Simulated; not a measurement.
Molecule: C2H8O2S2Si, charge 0, multiplicity 1. SMILES: CO[Si](S)(S)OC
Structure (B3LYP-D3(BJ)/def2-TZVP minimum search):
```xyz
15

C     -1.5392    -1.5730    -1.4876
O     -0.7995    -1.3377    -0.2923
Si    -0.0224     0.0512     0.0673
S     -1.4622     1.6169    -0.1094
S      0.8308    -0.1704     2.0112
O      1.2101     0.3970    -0.9446
C      2.3935    -0.3845    -1.0861
H     -0.9600    -1.2987    -2.3724
H     -1.7718    -2.6362    -1.5282
H     -2.4718    -1.0044    -1.4858
H     -0.5753     2.5899     0.1582
H     -0.3364    -0.5009     2.5883
H      2.9297    -0.0168    -1.9598
H      3.0337    -0.2830    -0.2068
H      2.1557    -1.4411    -1.2298
```


Wanted: enthalpy of formation at 298 K (from the atomisation energy, B3LYP-D3(BJ)/def2-TZVP harmonic zero-point and thermal terms from the program, and the atoms' enthalpies of formation in the G2/97 table, which holds older values for B and Si; no spin-orbit terms, and no core term in the frozen-core levels), in eV. Valence correlation only, unless marked. Open shells are spin-unrestricted. No spin-orbit coupling. No relativistic terms. The coupled-cluster limit lacks core correlation, which all-electron functionals hold. Basis-set limits of correlation are two-point, X^-3; Hartree-Fock from the larger set.

```
level                            program  enthalpy of formation at 298 K (eV)
------------------------  --------------  -----------------------------------
wB97X/def2-TZVPD                 unnamed                                -7.20
B2PLYP-D3(BJ)/def2-TZVPD  unnamed + dftd3                                -6.70
B2PLYP/def2-TZVPD                unnamed                                -6.32
RPA@PBE/cc-pV(T+d)Z              unnamed                                -3.24
MP2/STO-3G                       unnamed                                -2.48
MP2/aug-cc-pV(T+d)Z              unnamed                                -7.24
```

### Question
Estimate the value at CCSD(T)/CBS(cc-pV(T+d)Z,cc-pV(Q+d)Z) as computed with an electronic-structure code.

### Answer
-7.56 eV
